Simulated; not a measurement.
**Elastic constant C13 of A-type hexagonal La₂O₃ at several levels of theory**

No measured value is used here.

```json
[
 {"level (code)": "LDA", "value (GPa)": "94.4", "cell (Å³/atom)": "15.54"},
 {"level (code)": "PBE", "value (GPa)": "77.5", "cell (Å³/atom)": "16.64"},
 {"level (code)": "PBEsol", "value (GPa)": "86.5", "cell (Å³/atom)": "15.96"},
 {"level (code)": "r²SCAN", "value (GPa)": "85.1", "cell (Å³/atom)": "16.43"}
]
```

Each level is taken at its own relaxed cell. Cutoffs differ between the levels. The program's density-functional and Hartree–Fock values are scalar-relativistic unless marked +SOC, with PAW data made under PBE.

The program is an electronic-structure code.
